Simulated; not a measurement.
in.yaml

```yaml
crystal:
  periodic: [false, false, false]
  atoms:
    - {symbol: N, position_ang: [0.000000, 0.000000, 0.073362]}
    - {symbol: C, position_ang: [0.000000, 0.000000, -1.464743]}
    - {symbol: H, position_ang: [0.000000, 0.000000, 1.391381]}
basis:
  gaussian: {orbitals: 6-31G}
correlation: {active_space: {window: {electrons: 14, orbitals: 9}, states: [{multiplicity: 1, weights: [1, 1]}, {multiplicity: 3, weights: [1]}], root: 0}}
```

```sh
$ dft run in.yaml --threads 1 --pin off --events-out ev --progress --plain --max-ram 2393MiB
```

The program prints:

```
452 factors; integrals over basis functions are off by at most 4.4e-8 eV
mean field evaluation 1: about -2517.6306 eV, gradient 2.9e1 eV
mean field evaluation 2: about -2517.6337 eV, gradient 2.9e1 eV
mean field evaluation 4: about -2519.7292 eV, gradient 1.8e0 eV
mean field evaluation 8: about -2519.7519 eV, gradient 5.9e-4 eV
mean field -2519.75189066 eV, -92.5991740327 hartree, gradient 2.8e-6 eV, S^2 0.000000; 0 other end points of the search recorded, 0 dependent functions left out
reference -2519.75189066 eV, -92.5991740327 hartree; 7, 7 occupied and 13, 13 virtual orbitals, 452 factors
state -2523.01266332 eV, -92.7190052176 hartree
state -2518.54924295 eV, -92.5549775443 hartree
state -2519.94530269 eV, -92.6062817937 hartree
Total energy: -2523.01266332 eV, -92.7190052176 hartree
```

Ran on 1 thread of Arm Neoverse V1, shared host: 1.6 s wall, 0.08 GiB peak host memory.
